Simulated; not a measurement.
## HCl, singlet in cc-pVDZ: errors against full CI

Geometry: a point of a stretch scan, not a stationary point.

```tsv
atom	x (Å)	y (Å)	z (Å)
Cl	0.0000	0.0000	0.0000
H	0.0000	0.0000	4.3260
```

Basis cc-pVDZ. Correlated methods freeze the noble-gas cores, which leaves 8 electrons in 18 orbitals. R marks a restricted (for open shells ROHF) determinant, U an unrestricted one. Active spaces: pair = (2e, 2o) about the gap; valence = (8e, 5o) chosen from the atoms' valence shells.

Full CI is exact within this basis and frozen core; it isn't the basis-set limit. The frozen core follows each run's orbitals, which can shift R against U totals by a few meV.

Unrestricted rows (U) aren't spin-pure: their determinants' ⟨S²⟩ exceeds S(S+1) by up to 1.01, so they mix in states of higher spin.

```
UHF ⟨S²⟩                          : 1.005
T1 diagnostic (RCCSD)             : 0.0813
largest doubles amplitude (RCCSD) : 0.914
```

```tsv
level	E − E(full CI) (mEh)	share of correlation (%)	wall time
RHF	329.24	0.00	–
UHF	128.15	61.08	–
RMP2	42.81	87.00	–
UMP2	18.34	94.43	–
CISD	61.49	81.32	0.42 s
RCCSD*	21.47	93.48	–
UCCSD	1.54	99.53	–
RCCSD(T)*	-16.76	105.09	1.1 s
UCCSD(T)	0.38	99.88	1.8 s
BCCD(T)*	-11.72	103.56	1.2 s
RCCSDT*	0.51	99.85	–
UCCSDT	0.19	99.94	–
CISDTQ	2.05	99.38	1.6 s
RCCSDT(Q)*	-0.77	100.23	2.2 s
UCCSDT(Q)	0.04	99.99	4.1 s
RCCSDTQ*	0.04	99.99	8.5 s
UCCSDTQ	0.02	99.99	45 s
CASSCF (pair space)	132.08	59.88	–
NEVPT2 (pair space)	17.11	94.80	0.24 s
MRCISD (pair space)	5.51	98.33	–
MRCISD+Q (pair space)	-0.88	100.27	0.36 s
CASSCF (valence space)	132.08	59.88	–
NEVPT2 (valence space)	31.31	90.49	0.3 s
MRCISD (valence space)	5.56	98.31	–
MRCISD+Q (valence space)	-0.82	100.25	0.54 s
```

An asterisk marks runs whose energy the program itself flagged as in doubt.

The correlation energy at full CI, counted from RHF, is -8.959 eV. That run took 14 s on 1 thread of Arm Neoverse V1, shared host over 2,342,800 determinants.

Times hold each run's SCF and search for its determinant on a shared host, so for small cases they say little of a method's own cost; they ran on 1 thread of Arm Neoverse V1.

Not variational, and here over 5 meV under the exact energy: RCCSD(T), BCCD(T), RCCSDT(Q), MRCISD+Q (pair space), MRCISD+Q (valence space).

The full-CI state has the irrep A1 of C2v, in the program's axes (one component, if the state is degenerate).

Natural occupations of full CI about the gap: 1.976 1.965 1.965 1.031 0.965 0.014 0.014 0.013 0.013 0.013; effectively unpaired electrons, Σ n²(2−n)², 2.01. No single determinant describes this state well, so single-reference rows can miss without a flag.
